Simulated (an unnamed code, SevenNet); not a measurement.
## Trigonal Se: equilibrium volume per atom by level of theory

No measured value is used here.

```json
[
 {"level (code)": "SevenNet-l3i5 (SevenNet)", "value (Å³/atom)": "(withheld)"},
 {"level (code)": "LDA (unnamed code)", "value (Å³/atom)": "23.01"},
 {"level (code)": "PBE (unnamed code)", "value (Å³/atom)": "29.85"},
 {"level (code)": "PBE-D4 (unnamed code)", "value (Å³/atom)": "24.41"},
 {"level (code)": "rVV10 (unnamed code)", "value (Å³/atom)": "26.75"},
 {"level (code)": "r²SCAN (unnamed code)", "value (Å³/atom)": "29.26"},
 {"level (code)": "r²SCAN+rVV10 (unnamed code)", "value (Å³/atom)": "26.82"},
 {"level (code)": "HSE06 (unnamed code)", "value (Å³/atom)": "(withheld)"}
]
```

Task: Some entries are withheld; supply them.

Result: 
- SevenNet-l3i5 (SevenNet), value (Å³/atom): 34.72
- HSE06 (unnamed code), value (Å³/atom): 33.26

SevenNet-l3i5: the cell moved over 20 % in volume from its start. LDA, PBE, r²SCAN, HSE06: the cell comes from a level without a dispersion term, which matters for the spacing of layers, chains or molecules. Cutoffs and k meshes differ between the levels. The unnamed code's density-functional and Hartree–Fock values are scalar-relativistic unless marked +SOC, with PAW data made under PBE.

Machine-learned potentials (SevenNet-l3i5) are trained on DFT data, which may include these solids.
